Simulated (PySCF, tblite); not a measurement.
Isomers of C3H9O2P. All values are computed: GFN2-xTB (tblite) harmonic vibrations without scaling, gas phase. This tight-binding method is rough: wavenumbers can miss measured ones by several per cent, in bad cases by 10 to 20. Modes of hydrogen on phosphorus can be 10 to 20 % off. One conformer each.

Electronic energies: PBE0/pcSseg-1 single points on the GFN2-xTB geometries (PySCF, gas phase).

```
        SMILES  electronic energy, lowest = 0 (kcal/mol)
 COC[P@H](C)=O                                      49.1
 CC[P@H](=O)CO                                      37.1
CC[P@](C)(=O)O                                       0.0
```

How do GFN2-xTB zero-point energies change the relative energies?

```json
{"SMILES": "CC[P@](C)(=O)O", "ZPE (kcal/mol)": "75.1", "of it from modes above 1550 cm⁻¹": "39.7", "electronic (kcal/mol)": "0.0", "with ZPE, lowest = 0 (kcal/mol)": "0.0", "lowest mode (cm⁻¹)": "76", "rings": "0"}
{"SMILES": "CC[P@H](=O)CO", "ZPE (kcal/mol)": "74.6", "of it from modes above 1550 cm⁻¹": "37.9", "electronic (kcal/mol)": "37.1", "with ZPE, lowest = 0 (kcal/mol)": "36.7", "lowest mode (cm⁻¹)": "50", "rings": "0"}
{"SMILES": "COC[P@H](C)=O", "ZPE (kcal/mol)": "74.1", "of it from modes above 1550 cm⁻¹": "37.0", "electronic (kcal/mol)": "49.1", "with ZPE, lowest = 0 (kcal/mol)": "48.1", "lowest mode (cm⁻¹)": "83", "rings": "0"}
```

The zero-point energies span 1.0 kcal/mol, from `COC[P@H](C)=O` to `CC[P@](C)(=O)O`. The order is unchanged.

And how do the electronic energies of GFN2-xTB itself compare?

`CC[P@](C)(=O)O` 0.0; `CC[P@H](=O)CO` 30.1; `COC[P@H](C)=O` 34.0 kcal/mol, lowest = 0. Against the energies above, taken from the same isomer `CC[P@](C)(=O)O`, the largest difference is 15.1 kcal/mol.

What do entropy and thermal enthalpy add at 298.15 K and 1 bar (rigid rotor, harmonic oscillator, one conformer each)?

| SMILES | point group | symmetry number | S (cal/(mol K)) | H − H(0) (kcal/mol) | ZPE + H − H(0) − TS (kcal/mol) |
| --- | --- | --- | --- | --- | --- |
| CC[P@](C)(=O)O | C1 | 1 | 89.4 | 6.09 | 54.5 |
| CC[P@H](=O)CO | C1 | 1 | 89.6 | 5.84 | 53.7 |
| COC[P@H](C)=O | C1 | 1 | 88.0 | 5.79 | 53.6 |

Wall time of the runs with 15 atoms in the input, where recorded: PBE0/pcSseg-1 NMR shielding in PySCF (3 runs), 14 to 49 s each. They ran on one thread of Intel Xeon 6975P-C (where recorded). Some hosts were shared with other jobs.
